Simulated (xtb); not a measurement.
xtb input:

```bash
xtb mol.xyz --gfn 2 --sp --chrg -1 --uhf 0
```
mol.xyz:
```
13

C      0.00313871     0.00322016     0.46466816
C      0.00177110     1.41418985    -0.05949539
H     -0.00580762     1.46685517    -1.19524775
H     -0.87855294     1.98317546     0.26908926
H      0.88819067     1.98046155     0.25717418
C      1.22363514    -0.70949310    -0.05303159
H      1.26834455    -0.74770811    -1.18850734
H      2.15786680    -0.22632205     0.26389091
H      1.27221630    -1.75500801     0.28046707
C     -1.22641294    -0.70572957    -0.03650824
H     -1.28655024    -0.74378352    -1.17127689
H     -1.27370326    -1.75109721     0.29763699
H     -2.15479637    -0.21969735     0.29297591
```

**Question.** Predict the final energy.

**Answer.** -13.23859 Eh (GFN2-xTB).
